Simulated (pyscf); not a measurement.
HO–SiH₂–O–Nb(Cl)(Cl)(Cl)–Cl + H₂ → HO–SiH₃ + HO–Nb(Cl)(Cl)(Cl)–Cl (multi-bond step; singlet surface; Nb–O, H–H, O–Si broken, H–O, Nb–O, H–Si formed). Structures and frequencies: ωB97X-D3(BJ)/def2-SVP in PySCF. Energies in kJ/mol from the separated reactants.

```csv
level,barrier,reaction energy
r²SCAN/def2-TZVP,167.9,+120.2
B3LYP-D3(BJ)/def2-TZVP,186.6,+124.6
PBE0-D3(BJ)/def2-TZVP,___,+114.0
M06-2X/def2-TZVP,187.1,+130.7
ωB97M-D3(BJ)/def2-TZVP,183.1,+116.8
HF/def2-TZVP,___,___
```

Task: What belongs in the gaps?

Result: 
- PBE0-D3(BJ)/def2-TZVP, barrier: 164.4
- HF/def2-TZVP, barrier: 255.4
- HF/def2-TZVP, reaction energy: +101.2

The functionals in the table span 22.8 kJ/mol in this barrier, from PBE0-D3(BJ) to M06-2X. On the reactant side the descent ends in an adduct with a Nb–O, Nb–Si contact, 14.7 kJ/mol under the separated species and 188.6 kJ/mol under the saddle at ωB97X-D3(BJ)/def2-TZVP. On the product side the descent ends in an adduct with a Nb–O contact (not fully relaxed), 81.9 kJ/mol under the separated species and 129.1 kJ/mol under the saddle at ωB97X-D3(BJ)/def2-TZVP. What is counted as formed (Nb–O) is already present as a longer contact in the reactant adduct; forming that adduct is a step of its own. What is counted as broken (Nb–O) persists as a longer contact in the product adduct; parting that adduct is a step of its own. At ωB97X-D3(BJ)/def2-TZVP the barrier from the zero used here is 173.9 kJ/mol. One saddle was located; it need not be the lowest between these sides. Elements past Kr carry the def2 core potentials, without spin-orbit coupling.
